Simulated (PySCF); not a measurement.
**AlH2F (SMILES [H][Al]([H])[F]) at PBE/STO-3G**

What is the vertical singlet–triplet gap of AlH2F at PBE/STO-3G? The job is set up through a Python script.

The results are computed with PySCF 2.14.0.

21 further runs of the same task are left out: 3 that didn't finish, 18 set aside as unsound or not needed.

## (1) The molecule

AlH2F has 4 atoms, charge 0, and is taken as a singlet. As SMILES, `[H][Al]([H])[F]`. Geometry: a GFN2-xTB relaxation, a rough one for these elements and not checked as a minimum.

Bond lengths: Al1–F4 1.642 Å, Al1–H2 1.528 Å, Al1–H3 1.528 Å. Angles: H2–Al1–F4 119.2°, H3–Al1–F4 119.2°, H2–Al1–H3 121.7°.

## (2) A single-point energy at PBE/STO-3G

calc.py reads:

```python
from pyscf import gto, dft

mol = gto.M(
    atom=[
    ('Al', (0.019600, 0.032680, 0.000940)),
    ('H', (1.546910, -0.017870, 0.014080)),
    ('H', (-0.738990, 1.358820, -0.019420)),
    ('F', (-0.827520, -1.373630, 0.004400)),
],
    basis='sto-3g',
    max_memory=1860,
    verbose=3,
)

mf = dft.RKS(mol)
mf.xc = 'pbe'
mf.conv_tol = 1e-10
mf.grids.level = 5
mf.kernel()
if not mf.converged:
    mf = mf.newton().run(mf.mo_coeff, mf.mo_occ)

e_final = mf.e_tot
print('Final energy', e_final)
```

Launch:

```console
$ OMP_NUM_THREADS=1 python calc.py
```

The program printed:

```text
converged SCF energy = -338.857737635733
Final energy -338.8577376357331
```

It took 1.9 s on 1 thread of Intel Xeon Platinum 8488C (Sapphire Rapids), shared host; peak memory 0.18 GiB.

## (3) The triplet at the same level

job.py reads:

```python
from pyscf import gto, dft

system = gto.M(
    atom=[
    ('Al', (0.019600, 0.032680, 0.000940)),
    ('H', (1.546910, -0.017870, 0.014080)),
    ('H', (-0.738990, 1.358820, -0.019420)),
    ('F', (-0.827520, -1.373630, 0.004400)),
],
    max_memory=1860,
    charge=0,
    spin=2,
    basis='sto-3g',
    verbose=4,
)

mf = dft.UKS(system, xc='pbe')
mf.grids.level = 5
mf.conv_tol = 1e-10
mf.kernel()
if not mf.converged:
    mf = mf.newton().run(mf.mo_coeff, mf.mo_occ)

e_final = mf.e_tot
print('E = %.10f Eh' % e_final)
```

Launch:

```console
$ OMP_NUM_THREADS=1 python job.py
```

The program printed:

```text
PySCF version 2.14.0

[INPUT] num. atoms = 4
[INPUT] num. electrons = 24
[INPUT] charge = 0
[INPUT] spin (= nelec alpha-beta = 2S) = 2
[INPUT] symmetry False subgroup None
[INPUT] Mole.unit = angstrom
[INPUT] Symbol           X                Y                Z      unit          X                Y                Z       unit  Magmom
[INPUT]  1 Al     0.019600000000   0.032680000000   0.000940000000 AA    0.037038632041   0.061756249751   0.001776342557 Bohr   0.0
[INPUT]  2 H      1.546910000000  -0.017870000000   0.014080000000 AA    2.923236239351  -0.033769405846   0.026607343834 Bohr   0.0
[INPUT]  3 H     -0.738990000000   1.358820000000  -0.019420000000 AA   -1.396488708792   2.567797652581  -0.036698481339 Bohr   0.0
[INPUT]  4 F     -0.827520000000  -1.373630000000   0.004400000000 AA   -1.563786162600  -2.595784496486   0.008314794948 Bohr   0.0

[... 50 lines left out ...]
[... the frontier-level lines of each cycle are left out ...]
[... 11 lines left out ...]
[... 11 lines left out ...]
[... 11 lines left out ...]
[... 11 lines left out ...]
[... 11 lines left out ...]
[... 11 lines left out ...]
[... 5 lines left out ...]

cycle= 15 E= -338.599604891733  delta_E= 2.4e-10  |g|= 3.29e-05  |ddm|= 0.000163


cycle= 16 E= -338.599604892878  delta_E= -1.15e-09  |g|= 1.44e-06  |ddm|= 5.66e-05


cycle= 17 E= -338.59960489288  delta_E= -2.16e-12  |g|= 1.42e-07  |ddm|= 2.99e-06


Extra cycle  E= -338.599604892878  delta_E= 1.71e-12  |g|= 1.05e-06  |ddm|= 2.21e-06
converged SCF energy = -338.599604892878  <S^2> = 2.0006106  2S+1 = 3.000407
E = -338.5996048929 Eh
```

Run time: 4.8 s. Hardware: 1 thread of Intel Xeon Platinum 8488C (Sapphire Rapids), shared host; peak memory 0.19 GiB.

## (4) Summary of results

Level: PBE/STO-3G.

| quantity | value |
| --- | --- |
| singlet: total energy | -338.85774 Eh |
| singlet: dipole moment | 0.10 D |
| singlet: HOMO energy | -2.43 eV |
| singlet: LUMO energy | 3.87 eV |
| singlet: HOMO–LUMO gap | 6.29 eV |
| triplet: total energy | -338.59960 Eh |
| triplet: dipole moment | 0.57 D |
| triplet: ⟨S²⟩ | 2.001 |
| vertical energy of the triplet above the singlet | 7.024 eV |

What this shows: At this shape the triplet lies 7.02 eV (678 kJ/mol) above the singlet. In a minimal basis such a difference can be off by several eV, whatever the method.
